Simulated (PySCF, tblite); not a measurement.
# C₄H₁₀O: deprotonation, part 3 of 4

tblite 0.8.0 and PySCF 2.14.0. Atoms count from 0. Earlier steps stand in the parts before.

## 23. Deprotonation: wB97X-D3(BJ)/ma-def2-TZVP

This step combines the energies above: geometries from PBE0-D3(BJ)/ma-def2-SVP, zero-point and thermal terms from GFN2-xTB.

Job settings and geometry (Å):

```
{"job": {"kind": "ac", "geom": {"xc": "PBE0", "basis": "ma-def2-SVP", "d3": "d3bj", "grid": 1}, "level": {"xc": "wB97X", "basis": "ma-def2-TZVP", "d3": "d3bj"}}, "charge": 0, "multiplicity": 1}
C     -2.339339    -0.243807    -0.194696
C     -0.917473     0.247330    -0.327118
O     -0.163502    -0.240706     0.750153
C      1.144391     0.259057     0.844002
C      2.093533    -0.271827    -0.216239
H     -2.951506     0.118425    -1.034331
H     -2.789158     0.111569     0.744013
H     -2.369912    -1.343355    -0.193676
H     -0.491847    -0.088215    -1.293455
H     -0.889765     1.357294    -0.333510
H      1.501643    -0.033490     1.843612
H      1.126255     1.368549     0.817564
H      1.823501     0.066099    -1.228006
H      3.116971     0.080302    -0.014646
H      2.103050    -1.372383    -0.211561
```

Output (the driver's rows laid out field by field):

```text
deprotonation site by site, wB97X-D3(BJ)/ma-def2-TZVP // PBE0-D3(BJ)/ma-def2-SVP

row 1
  formula                 C4H9O
  charge                  -1
  multiplicity            1
  smiles                  C[CH-]OCC
  kept                    yes
  pieces                  1
  point_group             C1
  atom                    1
  element                 C
  electronic              1772.21
  enthalpy                1733.19
  free_energy             1700.25
  share_gas               1.0
```

Wall time 49 s (1 thread of Arm Neoverse N1, shared host); peak memory 0.75 GiB.

Energy needed to remove a proton (kJ/mol, gas phase, 298 K for the thermal columns):

```tsv
site	product	electronic	enthalpy	free energy
C1	C[CH-]OCC	1772.2	1733.2	1700.2
```

## 24. Single point (C4H10O): LDA/ma-def2-TZVP

Geometry: PBE0-D3(BJ)/ma-def2-SVP.

Settings changed since step 23:

```diff
@@ -1,2 +1,2 @@
-{"job": {"kind": "ac", "geom": {"xc": "PBE0", "basis": "ma-def2-SVP", "d3": "d3bj", "grid": 1}, "level": {"xc": "wB97X", "basis": "ma-def2-TZVP", "d3": "d3bj"}}, "charge": 0, "multiplicity": 1}
+{"job": {"kind": "sp", "xc": "LDA", "basis": "ma-def2-TZVP", "grid": 2}, "charge": 0, "multiplicity": 1}
 C     -2.339339    -0.243807    -0.194696
```

Output:

```text
coarse grid: 11632 points
cycle   1  E = -231.5641446719  dE =  2.313e-01  |g| = 7.920e-01  |ddm| = 2.564e+00
cycle   2  E = -231.0937038284  dE =  4.704e-01  |g| = 1.673e+00  |ddm| = 4.932e+00
cycle   3  E = -231.6891839848  dE = -5.955e-01  |g| = 2.787e-01  |ddm| = 4.704e+00
cycle   4  E = -231.7031869245  dE = -1.400e-02  |g| = 9.798e-02  |ddm| = 2.424e-01
cycle   5  E = -231.7051069819  dE = -1.920e-03  |g| = 1.727e-02  |ddm| = 7.356e-02
cycle   6  E = -231.7051741589  dE = -6.718e-05  |g| = 5.460e-03  |ddm| = 2.242e-02
cycle   7  E = -231.7051801171  dE = -5.958e-06  |g| = 1.539e-03  |ddm| = 4.624e-03
final grid: 109760 points
cycle   8  E = -231.7033406914  dE = -9.437e-05  |g| = 5.606e-03  |ddm| = 1.191e-01
cycle   9  E = -231.7033293868  dE =  1.130e-05  |g| = 8.976e-03  |ddm| = 1.048e-02
cycle  10  E = -231.7033479893  dE = -1.860e-05  |g| = 1.072e-03  |ddm| = 6.102e-03
cycle  11  E = -231.7033481704  dE = -1.811e-07  |g| = 3.943e-04  |ddm| = 1.264e-03
cycle  12  E = -231.7033481992  dE = -2.886e-08  |g| = 6.463e-05  |ddm| = 3.520e-04
cycle  13  E = -231.7033482001  dE = -8.471e-10  |g| = 1.386e-05  |ddm| = 6.916e-05
converged SCF energy = -231.7033482001
```

It took 29 s on 1 thread of Arm Neoverse N1, shared host.

## 25. Single point (C4H9O−, C[CH-]OCC, multiplicity 1): LDA/ma-def2-TZVP

Geometry: PBE0-D3(BJ)/ma-def2-SVP.

Job settings and geometry (Å):

```
{"job": {"kind": "sp", "xc": "LDA", "basis": "ma-def2-TZVP", "grid": 2}, "charge": -1, "multiplicity": 1}
C     -1.829713    -0.266603    -0.426508
C     -0.988177     0.903487     0.042257
O     -0.139944     0.438226     1.139282
C      1.213675     0.468526     0.848532
C      1.645133    -0.576645    -0.173477
H     -2.640471     0.108812    -1.080542
H     -2.323656    -0.865194     0.391768
H     -1.264618    -1.006819    -1.028475
H     -1.680063     1.626298     0.529793
H      1.757585     0.299723     1.802966
H      1.500853     1.471226     0.462214
H      1.100875    -0.385741    -1.112048
H      2.731485    -0.520068    -0.370441
H      1.401500    -1.593645     0.178808
```

Output:

```text
coarse grid: 11016 points
cycle   1  E = -230.7964945422  dE =  2.944e-01  |g| = 9.587e-01  |ddm| = 2.705e+00
cycle   2  E = -226.1713744782  dE =  4.625e+00  |g| = 3.577e+00  |ddm| = 1.026e+02
cycle   3  E = -230.9886551942  dE = -4.817e+00  |g| = 5.175e-01  |ddm| = 1.013e+02
cycle   4  E = -231.0375945879  dE = -4.894e-02  |g| = 3.097e-01  |ddm| = 2.618e+00
cycle   5  E = -231.0509641411  dE = -1.337e-02  |g| = 1.380e-01  |ddm| = 7.959e+00
cycle   6  E = -231.0566738169  dE = -5.710e-03  |g| = 6.435e-02  |ddm| = 7.013e+00
cycle   7  E = -231.0576597875  dE = -9.860e-04  |g| = 1.456e-02  |ddm| = 1.761e+00
cycle   8  E = -231.0577122161  dE = -5.243e-05  |g| = 5.012e-03  |ddm| = 2.651e-01
cycle   9  E = -231.0577177776  dE = -5.561e-06  |g| = 1.451e-03  |ddm| = 5.992e-02
final grid: 104392 points
cycle  10  E = -231.0559804034  dE = -8.499e-05  |g| = 6.658e-03  |ddm| = 6.308e-01
cycle  11  E = -231.0559005538  dE =  7.985e-05  |g| = 1.800e-02  |ddm| = 6.814e-01
cycle  12  E = -231.0559875573  dE = -8.700e-05  |g| = 3.772e-03  |ddm| = 6.013e-01
cycle  13  E = -231.0559919145  dE = -4.357e-06  |g| = 7.302e-04  |ddm| = 1.317e-01
cycle  14  E = -231.0559920524  dE = -1.379e-07  |g| = 2.530e-04  |ddm| = 2.215e-02
cycle  15  E = -231.0559920629  dE = -1.046e-08  |g| = 9.379e-05  |ddm| = 3.465e-03
cycle  16  E = -231.0559920647  dE = -1.863e-09  |g| = 1.488e-05  |ddm| = 1.221e-03
converged SCF energy = -231.0559920647
```

Wall time 33 s (1 thread of Arm Neoverse N1, shared host).

## 26. Deprotonation: LDA/ma-def2-TZVP

This step combines the energies above: geometries from PBE0-D3(BJ)/ma-def2-SVP, zero-point and thermal terms from GFN2-xTB.

Job settings and geometry (Å):

```
{"job": {"kind": "ac", "geom": {"xc": "PBE0", "basis": "ma-def2-SVP", "d3": "d3bj", "grid": 1}, "level": {"xc": "LDA", "basis": "ma-def2-TZVP"}}, "charge": 0, "multiplicity": 1}
C     -2.339339    -0.243807    -0.194696
C     -0.917473     0.247330    -0.327118
O     -0.163502    -0.240706     0.750153
C      1.144391     0.259057     0.844002
C      2.093533    -0.271827    -0.216239
H     -2.951506     0.118425    -1.034331
H     -2.789158     0.111569     0.744013
H     -2.369912    -1.343355    -0.193676
H     -0.491847    -0.088215    -1.293455
H     -0.889765     1.357294    -0.333510
H      1.501643    -0.033490     1.843612
H      1.126255     1.368549     0.817564
H      1.823501     0.066099    -1.228006
H      3.116971     0.080302    -0.014646
H      2.103050    -1.372383    -0.211561
```

Output (the driver's rows laid out field by field):

```text
deprotonation site by site, LDA/ma-def2-TZVP // PBE0-D3(BJ)/ma-def2-SVP

row 1
  formula                 C4H9O
  charge                  -1
  multiplicity            1
  smiles                  C[CH-]OCC
  kept                    yes
  pieces                  1
  point_group             C1
  atom                    1
  element                 C
  electronic              1699.63
  enthalpy                1660.61
  free_energy             1627.67
  share_gas               1.0
```

It took 62 s on 1 thread of Arm Neoverse N1, shared host.

Energy needed to remove a proton (kJ/mol, gas phase, 298 K for the thermal columns):

```tsv
site	product	electronic	enthalpy	free energy
C1	C[CH-]OCC	1699.6	1660.6	1627.7
```

## 27. Single point (C4H10O): HF/ma-def2-TZVP

Geometry: PBE0-D3(BJ)/ma-def2-SVP.

Settings changed since step 26:

```diff
@@ -1,2 +1,2 @@
-{"job": {"kind": "ac", "geom": {"xc": "PBE0", "basis": "ma-def2-SVP", "d3": "d3bj", "grid": 1}, "level": {"xc": "LDA", "basis": "ma-def2-TZVP"}}, "charge": 0, "multiplicity": 1}
+{"job": {"kind": "sp", "xc": "HF", "basis": "ma-def2-TZVP", "grid": 2}, "charge": 0, "multiplicity": 1}
 C     -2.339339    -0.243807    -0.194696
```

Output:

```text
final grid: 109760 points
cycle   1  E = -232.1498258832  dE =  7.322e-01  |g| = 5.670e-01  |ddm| = 2.392e+00
cycle   2  E = -232.2156795432  dE = -6.585e-02  |g| = 3.036e-01  |ddm| = 5.412e-01
cycle   3  E = -232.2318855704  dE = -1.621e-02  |g| = 7.190e-02  |ddm| = 1.901e-01
cycle   4  E = -232.2332055606  dE = -1.320e-03  |g| = 1.416e-02  |ddm| = 7.111e-02
cycle   5  E = -232.2332653273  dE = -5.977e-05  |g| = 3.241e-03  |ddm| = 1.693e-02
cycle   6  E = -232.2332693743  dE = -4.047e-06  |g| = 7.191e-04  |ddm| = 5.876e-03
cycle   7  E = -232.2332696554  dE = -2.811e-07  |g| = 1.912e-04  |ddm| = 1.836e-03
cycle   8  E = -232.2332696763  dE = -2.083e-08  |g| = 5.465e-05  |ddm| = 4.627e-04
cycle   9  E = -232.2332696777  dE = -1.417e-09  |g| = 1.411e-05  |ddm| = 9.859e-05
converged SCF energy = -232.2332696777
```

Wall time 5.9 s (1 thread of Arm Neoverse N1, shared host); peak memory 0.53 GiB.

## 28. Single point (C₄H₉O−, C[CH-]OCC, multiplicity 1): HF/ma-def2-TZVP

Geometry: PBE0-D3(BJ)/ma-def2-SVP.

Job settings and geometry (Å):

```
{"job": {"kind": "sp", "xc": "HF", "basis": "ma-def2-TZVP", "grid": 2}, "charge": -1, "multiplicity": 1}
C     -1.829713    -0.266603    -0.426508
C     -0.988177     0.903487     0.042257
O     -0.139944     0.438226     1.139282
C      1.213675     0.468526     0.848532
C      1.645133    -0.576645    -0.173477
H     -2.640471     0.108812    -1.080542
H     -2.323656    -0.865194     0.391768
H     -1.264618    -1.006819    -1.028475
H     -1.680063     1.626298     0.529793
H      1.757585     0.299723     1.802966
H      1.500853     1.471226     0.462214
H      1.100875    -0.385741    -1.112048
H      2.731485    -0.520068    -0.370441
H      1.401500    -1.593645     0.178808
```

Output:

```text
final grid: 104392 points
cycle   1  E = -231.4441740036  dE =  5.841e-01  |g| = 5.995e-01  |ddm| = 2.594e+00
cycle   2  E = -231.5144770252  dE = -7.030e-02  |g| = 3.837e-01  |ddm| = 1.673e+00
cycle   3  E = -231.5427768328  dE = -2.830e-02  |g| = 7.527e-02  |ddm| = 5.467e-01
cycle   4  E = -231.5447614404  dE = -1.985e-03  |g| = 1.511e-02  |ddm| = 1.698e-01
cycle   5  E = -231.5449208007  dE = -1.594e-04  |g| = 6.924e-03  |ddm| = 9.159e-02
cycle   6  E = -231.5449580775  dE = -3.728e-05  |g| = 2.600e-03  |ddm| = 6.163e-02
cycle   7  E = -231.5449708136  dE = -1.274e-05  |g| = 9.967e-04  |ddm| = 7.033e-02
cycle   8  E = -231.5449726421  dE = -1.829e-06  |g| = 3.746e-04  |ddm| = 3.531e-02
cycle   9  E = -231.5449729165  dE = -2.744e-07  |g| = 1.528e-04  |ddm| = 1.581e-02
cycle  10  E = -231.5449729662  dE = -4.970e-08  |g| = 4.508e-05  |ddm| = 7.739e-03
cycle  11  E = -231.5449729703  dE = -4.091e-09  |g| = 1.360e-05  |ddm| = 2.304e-03
converged SCF energy = -231.5449729703
```

Run time: 6 s. Hardware: 1 thread of Arm Neoverse N1, shared host; peak memory 0.5 GiB.

## 29. Deprotonation: HF/ma-def2-TZVP

This step combines the energies above: geometries from PBE0-D3(BJ)/ma-def2-SVP, zero-point and thermal terms from GFN2-xTB.

Job settings and geometry (Å):

```
{"job": {"kind": "ac", "geom": {"xc": "PBE0", "basis": "ma-def2-SVP", "d3": "d3bj", "grid": 1}, "level": {"xc": "HF", "basis": "ma-def2-TZVP"}}, "charge": 0, "multiplicity": 1}
C     -2.339339    -0.243807    -0.194696
C     -0.917473     0.247330    -0.327118
O     -0.163502    -0.240706     0.750153
C      1.144391     0.259057     0.844002
C      2.093533    -0.271827    -0.216239
H     -2.951506     0.118425    -1.034331
H     -2.789158     0.111569     0.744013
H     -2.369912    -1.343355    -0.193676
H     -0.491847    -0.088215    -1.293455
H     -0.889765     1.357294    -0.333510
H      1.501643    -0.033490     1.843612
H      1.126255     1.368549     0.817564
H      1.823501     0.066099    -1.228006
H      3.116971     0.080302    -0.014646
H      2.103050    -1.372383    -0.211561
```

Output (the driver's rows laid out field by field):

```text
deprotonation site by site, HF/ma-def2-TZVP // PBE0-D3(BJ)/ma-def2-SVP

row 1
  formula                 C4H9O
  charge                  -1
  multiplicity            1
  smiles                  C[CH-]OCC
  kept                    yes
  pieces                  1
  point_group             C1
  atom                    1
  element                 C
  electronic              1807.12
  enthalpy                1768.1
  free_energy             1735.16
  share_gas               1.0
```

It took 12 s on 1 thread of Arm Neoverse N1, shared host; peak memory 0.5 GiB.

Energy needed to remove a proton (kJ/mol, gas phase, 298 K for the thermal columns):

```tsv
site	product	electronic	enthalpy	free energy
C1	C[CH-]OCC	1807.1	1768.1	1735.2
```

## 30. Single point (C₄H₁₀O): PBE0-D3(BJ)/def2-SV(P)

Geometry: PBE0-D3(BJ)/ma-def2-SVP.

Settings changed since step 29:

```diff
@@ -1,2 +1,2 @@
-{"job": {"kind": "ac", "geom": {"xc": "PBE0", "basis": "ma-def2-SVP", "d3": "d3bj", "grid": 1}, "level": {"xc": "HF", "basis": "ma-def2-TZVP"}}, "charge": 0, "multiplicity": 1}
+{"job": {"kind": "sp", "xc": "PBE0", "basis": "def2-SV(P)", "d3": "d3bj", "grid": 2}, "charge": 0, "multiplicity": 1}
 C     -2.339339    -0.243807    -0.194696
```

Output:

```text
coarse grid: 11632 points
cycle   1  E = -233.0873770426  dE =  3.279e-01  |g| = 5.586e-01  |ddm| = 3.493e+00
cycle   2  E = -233.0353638138  dE =  5.201e-02  |g| = 7.697e-01  |ddm| = 1.501e+00
cycle   3  E = -233.1532232038  dE = -1.179e-01  |g| = 7.682e-02  |ddm| = 9.597e-01
cycle   4  E = -233.1542639200  dE = -1.041e-03  |g| = 2.887e-02  |ddm| = 8.062e-02
cycle   5  E = -233.1544647931  dE = -2.009e-04  |g| = 3.114e-03  |ddm| = 2.789e-02
cycle   6  E = -233.1544667830  dE = -1.990e-06  |g| = 4.432e-04  |ddm| = 3.311e-03
final grid: 109760 points
cycle   7  E = -233.1939681300  dE = -1.756e-05  |g| = 1.010e-02  |ddm| = 2.317e-02
cycle   8  E = -233.1939529204  dE =  1.521e-05  |g| = 1.355e-02  |ddm| = 1.872e-02
cycle   9  E = -233.1939907975  dE = -3.788e-05  |g| = 1.206e-03  |ddm| = 1.076e-02
cycle  10  E = -233.1939911278  dE = -3.303e-07  |g| = 9.071e-05  |ddm| = 1.464e-03
cycle  11  E = -233.1939911294  dE = -1.585e-09  |g| = 2.026e-05  |ddm| = 1.083e-04
converged SCF energy = -233.1939911294
```

It took 4.3 s on 1 thread of Arm Neoverse N1, shared host; peak memory 0.51 GiB.

## 31. Single point (C4H9O−, C[CH-]OCC, multiplicity 1): PBE0-D3(BJ)/def2-SV(P)

Geometry: PBE0-D3(BJ)/ma-def2-SVP.

Job settings and geometry (Å):

```
{"job": {"kind": "sp", "xc": "PBE0", "basis": "def2-SV(P)", "d3": "d3bj", "grid": 2}, "charge": -1, "multiplicity": 1}
C     -1.829713    -0.266603    -0.426508
C     -0.988177     0.903487     0.042257
O     -0.139944     0.438226     1.139282
C      1.213675     0.468526     0.848532
C      1.645133    -0.576645    -0.173477
H     -2.640471     0.108812    -1.080542
H     -2.323656    -0.865194     0.391768
H     -1.264618    -1.006819    -1.028475
H     -1.680063     1.626298     0.529793
H      1.757585     0.299723     1.802966
H      1.500853     1.471226     0.462214
H      1.100875    -0.385741    -1.112048
H      2.731485    -0.520068    -0.370441
H      1.401500    -1.593645     0.178808
```

Output:

```text
coarse grid: 11016 points
cycle   1  E = -232.3279535778  dE =  3.308e-01  |g| = 7.176e-01  |ddm| = 3.509e+00
cycle   2  E = -232.0929530972  dE =  2.350e-01  |g| = 1.218e+00  |ddm| = 7.103e+00
cycle   3  E = -232.4641426236  dE = -3.712e-01  |g| = 1.255e-01  |ddm| = 5.923e+00
cycle   4  E = -232.4671563176  dE = -3.014e-03  |g| = 5.826e-02  |ddm| = 1.980e-01
cycle   5  E = -232.4679967273  dE = -8.404e-04  |g| = 9.295e-03  |ddm| = 7.264e-02
cycle   6  E = -232.4680127225  dE = -1.600e-05  |g| = 4.182e-03  |ddm| = 2.834e-02
cycle   7  E = -232.4680168737  dE = -4.151e-06  |g| = 5.749e-04  |ddm| = 6.234e-03
final grid: 104392 points
cycle   8  E = -232.5089010567  dE = -1.363e-05  |g| = 1.008e-02  |ddm| = 3.056e-02
cycle   9  E = -232.5088787353  dE =  2.232e-05  |g| = 1.466e-02  |ddm| = 2.745e-02
cycle  10  E = -232.5089233767  dE = -4.464e-05  |g| = 1.099e-03  |ddm| = 1.484e-02
cycle  11  E = -232.5089236598  dE = -2.831e-07  |g| = 1.517e-04  |ddm| = 2.163e-03
cycle  12  E = -232.5089236651  dE = -5.327e-09  |g| = 4.439e-05  |ddm| = 4.661e-04
converged SCF energy = -232.5089236651
```

It took 4.2 s on 1 thread of Arm Neoverse N1, shared host; peak memory 0.5 GiB.

## 32. Deprotonation: PBE0-D3(BJ)/def2-SV(P)

This step combines the energies above: geometries from PBE0-D3(BJ)/ma-def2-SVP, zero-point and thermal terms from GFN2-xTB.

Job settings and geometry (Å):

```
{"job": {"kind": "ac", "geom": {"xc": "PBE0", "basis": "ma-def2-SVP", "d3": "d3bj", "grid": 1}, "level": {"xc": "PBE0", "basis": "def2-SV(P)", "d3": "d3bj"}}, "charge": 0, "multiplicity": 1}
C     -2.339339    -0.243807    -0.194696
C     -0.917473     0.247330    -0.327118
O     -0.163502    -0.240706     0.750153
C      1.144391     0.259057     0.844002
C      2.093533    -0.271827    -0.216239
H     -2.951506     0.118425    -1.034331
H     -2.789158     0.111569     0.744013
H     -2.369912    -1.343355    -0.193676
H     -0.491847    -0.088215    -1.293455
H     -0.889765     1.357294    -0.333510
H      1.501643    -0.033490     1.843612
H      1.126255     1.368549     0.817564
H      1.823501     0.066099    -1.228006
H      3.116971     0.080302    -0.014646
H      2.103050    -1.372383    -0.211561
```

Output (the driver's rows laid out field by field):

```text
deprotonation site by site, PBE0-D3(BJ)/def2-SV(P) // PBE0-D3(BJ)/ma-def2-SVP

row 1
  formula                 C4H9O
  charge                  -1
  multiplicity            1
  smiles                  C[CH-]OCC
  kept                    yes
  pieces                  1
  point_group             C1
  atom                    1
  element                 C
  electronic              1798.64
  enthalpy                1759.62
  free_energy             1726.68
  share_gas               1.0
```

Run time: 8.7 s. Hardware: 1 thread of Arm Neoverse N1, shared host; peak memory 0.5 GiB.

Energy needed to remove a proton (kJ/mol, gas phase, 298 K for the thermal columns):

```tsv
site	product	electronic	enthalpy	free energy
C1	C[CH-]OCC	1798.6	1759.6	1726.7
```

## 33. Single point (C₄H₁₀O): PBE0-D3(BJ)/6-311++G(2d,2p)

Geometry: PBE0-D3(BJ)/ma-def2-SVP.

Settings changed since step 32:

```diff
@@ -1,2 +1,2 @@
-{"job": {"kind": "ac", "geom": {"xc": "PBE0", "basis": "ma-def2-SVP", "d3": "d3bj", "grid": 1}, "level": {"xc": "PBE0", "basis": "def2-SV(P)", "d3": "d3bj"}}, "charge": 0, "multiplicity": 1}
+{"job": {"kind": "sp", "xc": "PBE0", "basis": "6-311++G(2d,2p)", "d3": "d3bj", "grid": 2}, "charge": 0, "multiplicity": 1}
 C     -2.339339    -0.243807    -0.194696
```

Output:

```text
coarse grid: 11632 points
cycle   1  E = -233.3876815997  dE =  3.208e-01  |g| = 5.919e-01  |ddm| = 2.660e+00
cycle   2  E = -233.3097635882  dE =  7.792e-02  |g| = 8.805e-01  |ddm| = 1.213e+00
cycle   3  E = -233.4583157623  dE = -1.486e-01  |g| = 1.013e-01  |ddm| = 8.066e-01
cycle   4  E = -233.4600778349  dE = -1.762e-03  |g| = 3.582e-02  |ddm| = 7.687e-02
cycle   5  E = -233.4603629013  dE = -2.851e-04  |g| = 4.374e-03  |ddm| = 2.726e-02
cycle   6  E = -233.4603665167  dE = -3.615e-06  |g| = 8.362e-04  |ddm| = 5.225e-03
final grid: 109760 points
cycle   7  E = -233.4601854082  dE = -6.412e-05  |g| = 1.137e-02  |ddm| = 6.727e-02
cycle   8  E = -233.4601645041  dE =  2.090e-05  |g| = 1.567e-02  |ddm| = 1.619e-02
cycle   9  E = -233.4602101933  dE = -4.569e-05  |g| = 1.643e-03  |ddm| = 9.223e-03
cycle  10  E = -233.4602107425  dE = -5.492e-07  |g| = 2.432e-04  |ddm| = 1.423e-03
cycle  11  E = -233.4602107563  dE = -1.377e-08  |g| = 4.372e-05  |ddm| = 2.769e-04
cycle  12  E = -233.4602107567  dE = -3.988e-10  |g| = 1.486e-05  |ddm| = 5.869e-05
converged SCF energy = -233.4602107567
```

It took 18 s on 1 thread of Arm Neoverse N1, shared host; peak memory 0.68 GiB.

## 34. Single point (C4H9O−, C[CH-]OCC, multiplicity 1): PBE0-D3(BJ)/6-311++G(2d,2p)

Geometry: PBE0-D3(BJ)/ma-def2-SVP.

Job settings and geometry (Å):

```
{"job": {"kind": "sp", "xc": "PBE0", "basis": "6-311++G(2d,2p)", "d3": "d3bj", "grid": 2}, "charge": -1, "multiplicity": 1}
C     -1.829713    -0.266603    -0.426508
C     -0.988177     0.903487     0.042257
O     -0.139944     0.438226     1.139282
C      1.213675     0.468526     0.848532
C      1.645133    -0.576645    -0.173477
H     -2.640471     0.108812    -1.080542
H     -2.323656    -0.865194     0.391768
H     -1.264618    -1.006819    -1.028475
H     -1.680063     1.626298     0.529793
H      1.757585     0.299723     1.802966
H      1.500853     1.471226     0.462214
H      1.100875    -0.385741    -1.112048
H      2.731485    -0.520068    -0.370441
H      1.401500    -1.593645     0.178808
```

Output:

```text
coarse grid: 11016 points
cycle   1  E = -232.6293395359  dE =  3.247e-01  |g| = 7.541e-01  |ddm| = 2.700e+00
cycle   2  E = -230.4018900660  dE =  2.227e+00  |g| = 2.547e+00  |ddm| = 2.229e+02
cycle   3  E = -232.7649533873  dE = -2.363e+00  |g| = 2.797e-01  |ddm| = 2.227e+02
cycle   4  E = -232.7848469697  dE = -1.989e-02  |g| = 1.369e-01  |ddm| = 2.351e+00
cycle   5  E = -232.7894051317  dE = -4.558e-03  |g| = 2.413e-02  |ddm| = 8.866e-01
cycle   6  E = -232.7895259254  dE = -1.208e-04  |g| = 1.325e-02  |ddm| = 4.326e-01
cycle   7  E = -232.7895692200  dE = -4.329e-05  |g| = 5.202e-03  |ddm| = 5.976e-02
cycle   8  E = -232.7895742815  dE = -5.061e-06  |g| = 2.345e-03  |ddm| = 9.363e-02
final grid: 104392 points
cycle   9  E = -232.7898896070  dE = -5.900e-05  |g| = 1.111e-02  |ddm| = 5.791e-01
cycle  10  E = -232.7898528451  dE =  3.676e-05  |g| = 1.795e-02  |ddm| = 5.837e-02
cycle  11  E = -232.7899113103  dE = -5.847e-05  |g| = 1.550e-03  |ddm| = 8.064e-02
cycle  12  E = -232.7899118518  dE = -5.415e-07  |g| = 4.248e-04  |ddm| = 9.312e-03
cycle  13  E = -232.7899118996  dE = -4.783e-08  |g| = 2.112e-04  |ddm| = 1.302e-02
cycle  14  E = -232.7899119113  dE = -1.171e-08  |g| = 4.747e-05  |ddm| = 1.958e-03
cycle  15  E = -232.7899119123  dE = -9.038e-10  |g| = 2.319e-05  |ddm| = 2.336e-03
converged SCF energy = -232.7899119123
```

Run time: 20 s. Hardware: 1 thread of Arm Neoverse N1, shared host; peak memory 0.64 GiB.

[end of part 3 of 4]
